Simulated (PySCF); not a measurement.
Fill in the blanks.

Species: ethylisocyanate, C3H5NO.
Atom-mapped SMILES: `[CH3:1][CH2:2][N:3]=[C:4]=[O:5]` (hydrogens: H6, H7, H8 on C1; H9, H10 on C2)

Conformer (atom-mapped SMILES and torsion angles): `[CH3:1][CH2:2][N:3]=[C:4]=[O:5]`: C1–C2–N3–C4 -27°.

| property | level | value |
| --- | --- | --- |
| rotational constants A, B, C of the GFN2-xTB geometry | GFN2-xTB | 16.518, 2.846, 2.510 GHz |
| dipole moment | PBE0/def2-SVPD | 3.25 D |
| HOMO energy | PBE0/def2-SVPD | ? |
| LUMO energy | PBE0/def2-SVPD | ? |
| lowest singlet excitation | TDDFT PBE0/def2-SVPD | 6.45 eV (192 nm, f = 0.001) |
| lowest triplet excitation (Tamm–Dancoff) | TDA PBE0/def2-SVPD | 6.07 eV |
| static isotropic polarisability | PBE0/def2-SVPD | 46.3 au |
| electronic spatial extent ⟨r²⟩ about the centre of nuclear charge | PBE0/def2-SVPD | ? |

Electronic properties: PySCF, gas phase, density fitting.

Task: What is the LUMO energy?

Result: 0.19 eV.

Task: The electronic spatial extent ⟨r²⟩ about the centre of nuclear charge?

Result: 485 bohr².

Task: Give the HOMO energy.

Result: -8.04 eV.

The largest Löwdin shares of the HOMO are 0.38 on N3, 0.28 on O5, 0.14 on C4 and 0.10 on C2. In wavenumbers S1 is 52000 cm⁻¹ (1 eV = 8065.54 cm⁻¹). No computed singlet falls in the visible range (750 to 380 nm, 1.65 to 3.26 eV); S1 lies 3.19 eV above its blue end. With B = h/(8π²I), that is 505.379 GHz u Å² over I, the principal moments of inertia are 30.6, 177.6 and 201.4 u Å² (most abundant isotopes); the inertial defect Ic − Ia − Ib is -6.8 u Å² (zero for a rigid planar frame, negative otherwise).

One conformer stands for the species.

Timing: the TDDFT PBE0/def2-SVPD run behind this (10 atoms in its input) took 12 s of wall time on one thread (processor not recorded).
